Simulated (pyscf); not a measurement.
Structures and frequencies: ωB97X-D3(BJ)/def2-SVP in PySCF. MP2 and CC: frozen core, UHF for open shells. ΔMP2 is the change of the MP2 total energy from the triple- to the quadruple-zeta basis.

Estimate the classical barrier height and the reaction energy of H₃C–CH₂–InH₂ → H₃C–CH₃ + InH [singlet] at CCSD(T)/def2-TZVPP + ΔMP2(QZVPP). The step runs on the singlet surface, breaks C–In, H–In and forms C–H; take the reactant's lowest minimum found as zero.

ΔE‡ = 209.1 kJ/mol, ΔE = -39.5 kJ/mol. Zero-point energy shifts the barrier by -3.9 kJ/mol. It is a 1,1-elimination, with an imaginary mode of 1081i cm⁻¹. On the product side the descent ends in a complex (not fully relaxed), 17.4 kJ/mol under the separated species and 283.6 kJ/mol under the saddle at ωB97X-D3(BJ)/def2-TZVP. At ωB97X-D3(BJ)/def2-TZVP the barrier from the zero used here is 245.7 kJ/mol. H₃C–CH₂–InH₂ lies 34.7 kJ/mol over its isomer H₃C–InH–CH₃ (electronic energy, ωB97M-D3(BJ)/def2-TZVP). This is the saddle that the search found; another between the same sides may lie lower. The CCSD(T) − MP2 part came from the unnamed code, without density fitting, on the same reference. The frozen core leaves the outer d or s,p core shells of the metals and heavy elements correlated in the MP2 and CC values, and def2-TZVPP describes them poorly, which can shift differences by a few kcal/mol. Elements past Kr carry the def2 core potentials, without spin-orbit coupling.
